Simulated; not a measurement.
Input:
A basis named .json is the Basis Set Exchange file of that set.

Input:
```yaml
crystal:
  periodic: [false, false, false]
  atoms:
    - {symbol: Cl, position_ang: [-0.00000000, -0.00000000, -0.95498874]}
    - {symbol: Cl, position_ang: [0.00000000, 0.00000000, 0.95498874]}
basis:
  gaussian:
    orbitals: def2-QZVPP.json
hamiltonian:
  xc: {name: PBE0}
total_charge: 1
magnetization: {spin_polarized: true, initial_magnetization: 1}
```

Question: What final total energy does it print?

Answer: -919.70200 Eh (PBE0/def2-QZVPP). The basis has 140 functions.
